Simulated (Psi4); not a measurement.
# C2H2 (acetylene): wB97X/def2-TZVPPD

Aim: the vertical electron affinity of C2H2 (acetylene) at wB97X/def2-TZVPPD, from 2 runs. 

The calculation is run with Psi4 1.11.

3 further runs of the same task are left out: 2 that didn't finish, 1 set aside as unsound or not needed.

### Step 1. The structure to begin with

C2H2: 4 atoms, total charge 0, spin state singlet. SMILES: `C#C`. Geometry: relaxed at PBE0-D4/def2-TZVP.

Bond lengths: C1–C2 1.197 Å, C1–H3 1.065 Å, C2–H4 1.065 Å. Angles: C1–C2–H4 180.0°, C2–C1–H3 180.0°.

### Step 2. A single-point energy at wB97X/def2-TZVPPD

File input.json:

```json
{
  "schema_name": "qcschema_input",
  "schema_version": 1,
  "molecule": {
    "schema_name": "qcschema_molecule",
    "schema_version": 2,
    "symbols": ["C", "C", "H", "H"],
    "geometry": [0.29385241, -1.02442053, 0.37870112, -0.29385241, 1.02442053, -0.37870112, 0.81673963, -2.84687241, 1.05238848, -0.81673963, 2.84687241, -1.05238848],
    "molecular_charge": 0,
    "molecular_multiplicity": 1,
    "fix_symmetry": "c1"
  },
  "driver": "energy",
  "model": {
    "method": "wb97x",
    "basis": "def2-TZVPPD"
  },
  "keywords": {
    "puream": true,
    "e_convergence": 1e-09,
    "d_convergence": 1e-08,
    "scf_type": "pk",
    "dft_radial_points": 99,
    "dft_spherical_points": 590,
    "scf_properties": ["LOWDIN_CHARGES", "QUADRUPOLE", "MAYER_INDICES"]
  }
}
```

Started as:

```bash
$ psi4 --qcschema input.json -n 1 --memory 1600MB
```

stdout:

```text
[...]
  Running in c1 symmetry.
[...]
  Nuclear repulsion =   24.845404823087964
[...]
  Multiplicity = 1
[...]
  Nalpha       = 7
  Nbeta        = 7
[...]
    Number of basis functions: 108
[...]
   @RKS iter   1:   -77.23986439877173   -7.50213e-01   4.16251e-03 ADIIS/DIIS
[...]
   @RKS iter   8:   -77.33400610796249   -1.42535e-11   4.58198e-09 DIIS
[...]
    Orbital Energies [Eh]
    ---------------------
    Doubly Occupied:
       1A    -10.265762     2A    -10.263105     3A     -0.883827
       4A     -0.685368     5A     -0.608768     6A     -0.401425
       7A     -0.401425
[...]
  @RKS Final Energy:   -77.33400610796249
   => Energetics <=
    Nuclear Repulsion Energy =             24.8454048230879643
    One-Electron Energy =                -152.0870050001411187
    Two-Electron Energy =                  57.8273807472624242
    DFT Exchange-Correlation Energy =      -7.9197866781717599
    Empirical Dispersion Energy =           0.0000000000000000
    VV10 Nonlocal Energy =                  0.0000000000000000
    Total Energy =                        -77.3340061079624945
[...]
 Multipole Moments:
 ------------------------------------------------------------------------------------
     Multipole            Electronic (a.u.)      Nuclear  (a.u.)        Total (a.u.)
 ------------------------------------------------------------------------------------
 L = 1.  Multiply by 2.5417464519 to convert [e a0] to [Debye]
 Dipole X            :          0.0000000            0.0000000            0.0000000
 Dipole Y            :         -0.0000000            0.0000000           -0.0000000
 Dipole Z            :         -0.0000000            0.0000000           -0.0000000
 Magnitude           :                                                    0.0000000
 L = 2.  Multiply by 1.3450342976 to convert [e a0^2] to [Debye ang]
 Quadrupole XX       :        -10.1731329            0.0000000          -10.1731329
 Quadrupole XY       :          0.0005394           -0.0007345           -0.0001952
[...]
```

The result, in JSON:

```text
{
 "driver": "energy",
 "model": {
  "method": "wb97x",
  "basis": "def2-TZVPPD"
 },
 "success": true,
 "return_result": -77.3340061079625,
 "properties": {
  "calcinfo_nbasis": 108,
  "calcinfo_nmo": 108,
  "calcinfo_nalpha": 7,
  "calcinfo_nbeta": 7,
  "calcinfo_natom": 4,
  "nuclear_repulsion_energy": 24.845404823087964,
  "return_energy": -77.3340061079625,
  "scf_one_electron_energy": -152.08700500014112,
  "scf_two_electron_energy": 57.827380747262424,
  "scf_xc_energy": -7.91978667817176,
  "scf_dipole_moment": [5.512138055024929e-15, -1.2497780588205387e-11, -1.9347181192189145e-15],
  "scf_total_energy": -77.3340061079625,
  "scf_iterations": 8
 }
}
```

Wall time 12 s (1 thread of Intel Xeon 6975P-C (Granite Rapids), shared host); peak memory 0.7 GiB.

### Step 3. The doublet anion at the same level

File c2h2.dat:

```
memory 1.6 GB

molecule {
  -1 2
  C      0.155500    -0.542100     0.200400
  C     -0.155500     0.542100    -0.200400
  H      0.432200    -1.506500     0.556900
  H     -0.432200     1.506500    -0.556900
  units angstrom
  symmetry c1
  no_reorient
  no_com
}

set reference uks
set puream true
set e_convergence 1e-09
set d_convergence 1e-08
set scf_type pk
set dft_radial_points 99
set dft_spherical_points 590
set maxiter 100

e_tot, wfn = energy('wb97x/def2-TZVPPD', return_wfn=True)
oeprop(wfn, 'DIPOLE', 'MAYER_INDICES', 'QUADRUPOLE', title='WB97X')
```

Started as:

```bash
$ psi4 c2h2.dat c2h2.out -n 1
```

c2h2.out:

```text
[...]
  Running in c1 symmetry.
[...]
  Nuclear repulsion =   24.845404811350292
[...]
  Multiplicity = 2
[...]
  Nalpha       = 8
  Nbeta        = 7
[...]
    Number of basis functions: 108
[...]
   @UKS iter   1:   -76.91619964150587   -4.26547e-01   6.77068e-03 ADIIS/DIIS
[...]
   @UKS iter  12:   -77.26516642562942   -2.36753e-11   3.58270e-09 DIIS
[...]
   @S^2 Observed:                7.503520687E-01
[...]
    Orbital Energies [Eh]
    ---------------------
    Alpha Occupied:
       1A    -10.102366     2A    -10.099706     3A     -0.721627
       4A     -0.522712     5A     -0.446781     6A     -0.238559
       7A     -0.238559     8A      0.065252
    Alpha Virtual:
       9A      0.186606    10A      0.258677    11A      0.258677
      12A      0.272167    13A      0.330837    14A      0.345233
      15A      0.345233    16A      0.412841    17A      0.412847
      18A      0.413725    19A      0.413725    20A      0.416399
      21A      0.440794    22A      0.493211    23A      0.511797
      24A      0.511808    25A      0.511889    26A      0.524660
[...]
  @UKS Final Energy:   -77.26516642562942
   => Energetics <=
    Nuclear Repulsion Energy =             24.8454048113502921
    One-Electron Energy =                -154.3000131315267254
    Two-Electron Energy =                  60.1195456839608511
    DFT Exchange-Correlation Energy =      -7.9301037894138435
    Empirical Dispersion Energy =           0.0000000000000000
    VV10 Nonlocal Energy =                  0.0000000000000000
    Total Energy =                        -77.2651664256294168
[...]
 Multipole Moments:
 ------------------------------------------------------------------------------------
     Multipole            Electronic (a.u.)      Nuclear  (a.u.)        Total (a.u.)
 ------------------------------------------------------------------------------------
 L = 1.  Multiply by 2.5417464519 to convert [e a0] to [Debye]
 Dipole X            :         -0.0000000            0.0000000           -0.0000000
 Dipole Y            :          0.0000000            0.0000000            0.0000000
 Dipole Z            :         -0.0000000            0.0000000           -0.0000000
 Magnitude           :                                                    0.0000000
 L = 2.  Multiply by 1.3450342976 to convert [e a0^2] to [Debye ang]
 Quadrupole XX       :        -26.0724818            2.3703181          -23.7021637
 Quadrupole XY       :          7.6057757           -8.2626484           -0.6568726
[...]
```

Wall time 23 s (1 thread of Intel Xeon 6975P-C (Granite Rapids), shared host); peak memory 0.71 GiB.

### Step 4. Outcome

Level: wB97X/def2-TZVPPD.

| quantity | value |
| --- | --- |
| singlet C2H2: total energy | -77.33401 Eh |
| singlet C2H2: dipole moment | 0.00 D |
| singlet C2H2: HOMO energy | -10.92 eV |
| singlet C2H2: LUMO energy | 2.21 eV |
| singlet C2H2: HOMO–LUMO gap | 13.13 eV |
| doublet anion: total energy | -77.26517 Eh |
| doublet anion: HOMO energy (highest over α and β) | 1.78 eV |
| doublet anion: LUMO energy (lowest over α and β) | 5.08 eV |
| doublet anion: ⟨S²⟩ | 0.750 |
| vertical electron affinity (to the doublet anion) | -1.873 eV |

In words: The anion lies 1.87 eV (43 kcal/mol) above the neutral: the electron isn't bound at this level, and such a value depends on the basis. The HOMO (doublet anion) lies at positive energy, 1.78 eV; only total energies tell whether the electron is bound.
